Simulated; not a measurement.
We consider cubic perovskite BaSnO3, described by PBE (plane waves, PAW).

Settings: plane-wave cutoff 520 eV, 6×6×6 k mesh, scalar-relativistic PAW data made under PBE.

Computed at the level's own relaxed cell.

Elastic tensor (GPa, Voigt notation, ions relaxed):

```
  250.3    76.3    76.3     0.0     0.0     0.0
   76.3   250.3    76.3     0.0     0.0     0.0
   76.3    76.3   250.3     0.0     0.0     0.0
    0.0     0.0     0.0    89.7     0.0     0.0
    0.0     0.0     0.0     0.0    89.7     0.0
    0.0     0.0     0.0     0.0     0.0    89.7
```

Worked from these constants: the tetragonal shear constant is C′ = (C11 − C12)/2 = 87.0 GPa against C44 = 89.7 GPa, so the tetragonal shear is the softer. The Zener ratio C44/C′ is 1.03 (1 for an isotropic solid), and the Cauchy pressure C12 − C44 is -13.4 GPa. With C11 + 2C12 = 402.9 GPa all three Born conditions hold; they don't test modes at the zone boundary.

Note: the relaxation could not lower the start's symmetry, so the cell can be a saddle point above a distorted one.

The program is a code for electronic structure.
